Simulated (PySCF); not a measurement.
Consider fluorochloroethylene, `C=C(F)Cl` (C2H2ClF). Coordinates in Å; atoms count from 1 in this order:
```
C    -0.7669   -0.0213   -0.0393
C     0.5535    0.0992    0.0203
F     1.1672    1.2648    0.0827
Cl    1.6614   -1.2135    0.0262
H    -1.2316   -1.0039   -0.0894
H    -1.3830    0.8786   -0.0369
```

Computed at ωB97X-D3(BJ)/ma-def2-TZVP // PBE0-D3(BJ)/def2-SVP with PySCF (density fitting, grid level 2). Thermal corrections: PBE0-D3(BJ)/def2-SVP frequencies, unscaled, ideal gas at 298.15 K and 1 bar, quasi-RRHO entropy.

Task: What are the vertical and the adiabatic ionisation energy for forming the radical cation?

Result: 10.14 eV vertical and 9.84 eV adiabatic, the latter with zero-point energy.

Task: Where does the unpaired spin of the relaxed radical cation sit?

Result: C1 (alkene carbon) 0.67, Cl4 (chlorine) 0.17, C2 (alkene carbon) 0.14 (intrinsic atomic orbital populations).

Task: What oxidation potential follows in acetonitrile (IEF-PCM), given that Fc+/Fc comes at 4.54 V absolute with this functional and basis?

Result: In the gas phase ΔG of oxidation is 9.823 eV, and solvation is -7.0 kJ/mol for the parent and -260.3 kJ/mol for the product, so the absolute potential is 7.20 V, or 2.65 V against Fc+/Fc. Fc+/Fc in acetonitrile, 4.54 V, is ωB97X-D3(BJ)/ma-def2-TZVP on PBE0-D3(BJ)/def2-SVP structures with GFN2-xTB thermal terms. Benchmark calculations put it near 5.0 V in acetonitrile and DMSO, so it is about 0.5 V low, and the value against it can read up to that much too high. The solvent is electrostatics only, on gas-phase structures; the absolute scale refers to an electron at rest in vacuum.

Task: How far is −ε(HOMO) from the vertical value by ΔSCF?

Result: −ε(HOMO) = 10.07 eV, which is 0.07 eV below the ΔSCF value.

Note: spin-orbit coupling is left out of the energies, which matters for open shells on the heavier atoms.

Differences come from unrounded values, so a last digit can differ from that of the printed terms.

The PySCF run behind this (6 atoms in its input) took 2.1 min on one thread of Arm Neoverse V1, with a peak memory of 0.59 GiB. The host was shared, so the time is rough.
